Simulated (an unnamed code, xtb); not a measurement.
Pulling on the C1–O2 bond in CH4O (SMILES CO) (multiplicity 1 held, fragments rigid). Energies count from the point at 1.421 Å.
Geometry at that point (charge 0, multiplicity 1):
```xyz
6

C     -0.62976     0.15474     0.15037
O      0.67884    -0.24766    -0.22921
H     -0.79856     0.05002     1.22796
H     -1.32461    -0.50222    -0.37089
H     -0.84623     1.18810    -0.14287
H      1.31723     0.31692     0.21730
```

R- and RO- levels are restricted; in cc, def2 and unpolarised 6-31G sets they are followed outwards from rest. U- levels take the lowest unrestricted solution at each point, which mixes spins at long bonds. Active spaces are followed from a long bond inwards. Left out are points that failed, MP2 points in a non-variational dive below the minimum, coupled-cluster points behind a sign of a changed root (a jump of the amplitudes, or a one-step jump against full CI or MRCI), small-basis points behind a change of solution, and semi-empirical points at long bonds. Curves can end on different states.

Cores are frozen in the correlated methods.

Programs: the unnamed code with Gaussian orbitals; xtb for the GFN methods. Values without a source in brackets are computed. The GFN methods have no spin term and hold the electronic entropy of 300 K.

Energies in eV.

| R (Å) | GFN2-xTB | R-MP2/cc-pVDZ | U-CCSD(T)/cc-pVDZ | CASSCF(4,3)/cc-pVDZ | FIC-MRCISD+Q on CASSCF(4,3)/cc-pVDZ |
|---|---|---|---|---|---|
| 1.137 | 2.15 | 2.61 | 2.64 | 2.68 | 2.64 |
| 1.279 | 0.35 | 0.47 | 0.48 | 0.51 | 0.48 |
| 1.421 | 0.00 | 0.00 | 0.00 | 0.00 | 0.00 |
| 1.563 | 0.33 | 0.29 | 0.27 | [?] | 0.27 |
| 1.705 | 0.99 | 0.91 | 0.85 | 0.75 | 0.84 |
| 1.918 | 2.16 | 1.98 | 1.87 | [?] | 1.82 |
| 2.131 | 3.29 | 2.99 | 2.82 | [?] | 2.67 |
| 2.486 | 4.72 | 4.29 | 3.85 | 3.10 | 3.58 |
| 2.841 | 5.56 | 5.08 | 4.14 | 3.41 | 3.97 |
| 3.268 | 6.02 | 5.42 | 4.22 | 3.53 | 4.14 |
| 3.836 | left out | 5.07 | 4.25 | 3.57 | 4.20 |
| 4.546 | left out | 3.92 | 4.26 | 3.58 | 4.21 |

### Question
Complete the blanks.

### Answer

- 1.563, CASSCF(4,3)/cc-pVDZ: 0.23
- 2.131, CASSCF(4,3)/cc-pVDZ: 2.36
- 1.918, CASSCF(4,3)/cc-pVDZ: 1.62

Doubts at one or more of the structures used: a restricted determinant that unrestricted orbitals would lower (R-MP2/cc-pVDZ); a spin-contaminated determinant (U-CCSD(T)/cc-pVDZ); T1 above 0.05 (U-CCSD(T)/cc-pVDZ); the program's own flag: other amplitudes (U-CCSD(T)/cc-pVDZ); active orbitals that take no part (CASSCF(4,3)/cc-pVDZ, FIC-MRCISD+Q on CASSCF(4,3)/cc-pVDZ).
